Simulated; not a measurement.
`COCSC` → `[CH2]` (triplet) + `COCS`  (formal loss of a carbene)

Computed with an electronic-structure code on PBE0-D4/def2-TZVP structures; ΔE is electronic, products minus reactants. CCSD(T)/CBS adds triple-zeta CCSD(T) − MP2 to the extrapolated MP2 energy (def2 sets, frozen cores). This one scheme is used for every species. Triplets are unrestricted, without spin–orbit coupling. Each species was taken in one conformer, which may not be the lowest.

`COCSC`:

Z-matrix (Å, degrees):
```
C
O 1 1.407
H 1 1.090 2 107.1
H 1 1.098 2 111.0 3 -119.0
H 1 1.095 2 111.4 3 119.7
C 2 1.392 1 113.7 3 179.5
S 6 1.809 2 115.4 1 70.3
H 6 1.098 2 111.7 1 -49.7
H 6 1.091 2 106.5 1 -168.8
C 7 1.798 6 98.9 2 65.8
H 10 1.092 7 111.0 6 65.2
H 10 1.090 7 107.3 6 -175.9
H 10 1.090 7 110.5 6 -57.1
```

`[CH2]` (triplet):

Cartesian coordinates in Å:
```
C 0.266 0.001 -0.072
H 0.115 -0.312 0.949
H -0.382 0.310 -0.877
```

`COCS`:

```xyz
10

C    -0.502    1.286    0.230
O    -0.831   -0.079    0.319
C    -0.040   -0.902   -0.467
S     1.696   -1.070    0.064
H    -0.603    1.648   -0.802
H     0.522    1.471    0.571
H    -1.200    1.825    0.868
H    -0.505   -1.886   -0.468
H     0.028   -0.536   -1.501
H     1.433   -1.757    1.186
```

```
          species  CCSD(T)/CBS(def2) energy (Eh)
          `COCSC`                     -591.89931
`[CH2]` (triplet)                      -39.09499
           `COCS`                     -552.63889
```

Work out ΔE.

ΔE = (-39.09499) + (-552.63889) − (-591.89931) = 0.16543 Eh = +4.50 eV.

Largest T1 diagnostic among the species: 0.011.

In def2-TZVPP, CCSD(T) changes the Hartree–Fock value by +1.42 eV (the triples alone add +0.13 eV) and MP2 changes it by +1.58 eV. From PBE to PBE0 (25 % exact exchange), in def2-TZVPP and without D4, ΔE moves by −0.09 eV.

Wall-clock times of runs on species here (3 to 13 atoms): PBE0-D4/def2-TZVPP single point (3 runs), 0.5 to 3.5 s each on 2 to 4 threads; CCSD(T)/def2-TZVPP single point (3 runs), 1 s to 4.4 min each on 2 to 4 threads, plus one NVIDIA H100 GPU for one of the runs; PBE0-D4/def2-TZVP relaxation (3 runs), 2.4 to 35 s each on 2 to 4 threads; PBE0-D4/def2-TZVP vibrational analysis (2 runs), 1.9 s to 3.2 min each on 2 to 4 threads. They ran on AMD EPYC 7R13 or Arm Neoverse V1. The hosts and some GPUs were shared, so the times are rough. The program was a development build.
